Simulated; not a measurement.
Start from `N=C(F)C=O` and change one atom or group to get `N=C(O)F`.

PBE0-D4/def2-TZVP geometries, multiplicity 1. Each molecule was computed in one conformer, which needn't be the lowest.

```csv
property,`N=C(F)C=O`
HOMO energy (PBE/def2-TZVPP) / eV,-6.70
HOMO–LUMO gap (B3LYP/def2-TZVPP) / eV,5.32
LUMO energy (B3LYP/def2-TZVPP) / eV,-2.86
LUMO energy (ωB97M-V/def2-TZVPP) / eV,-0.26
HOMO energy (ωB97M-V/def2-TZVPP) / eV,-10.84
HOMO energy (PBE0/def2-TZVPP) / eV,-8.40
```

Q: Give the same properties after the change, and the shifts. (An estimate is asked.)

A: The calculation gave: 
| property | `N=C(O)F` | shift |
| --- | --- | --- |
| HOMO energy (PBE/def2-TZVPP) / eV | -7.10 | -0.40 |
| HOMO–LUMO gap (B3LYP/def2-TZVPP) / eV | 8.74 | 3.42 |
| LUMO energy (B3LYP/def2-TZVPP) / eV | 0.41 | 3.27 |
| LUMO energy (ωB97M-V/def2-TZVPP) / eV | 2.30 | 2.56 |
| HOMO energy (ωB97M-V/def2-TZVPP) / eV | -10.90 | -0.06 |
| HOMO energy (PBE0/def2-TZVPP) / eV | -8.56 | -0.16 |

With PBE0 the HOMO falls by 0.16 eV and the LUMO rises by 3.44 eV, so the gap widens by about 3.60 eV. PBE moves the HOMO by -0.40 eV and ωB97M-V by -0.06 eV. The zero-point energy changes by -10.2 kJ/mol with -3 modes.

B3LYP here is the variant with VWN-RPA as its local correlation; programs differ in this.

Positive LUMOs are unbound, so they and the gaps depend on the basis.

Wall times of runs on species here (6 to 7 atoms): PBE0-D4/def2-TZVPP single point (2 runs), 1.2 to 2.5 s each; B97M-V/def2-TZVPP single point (2 runs), 4.3 to 8.5 s each; PBE0-D4/def2-TZVP relaxation (2 runs), 15 to 26 s each; PBE0-D4/def2-TZVP vibrational analysis (2 runs), 36 to 91 s each. They ran on 2 threads of Arm Neoverse V1 or Arm Neoverse V2. The hosts were shared with other jobs. The program was a development build.
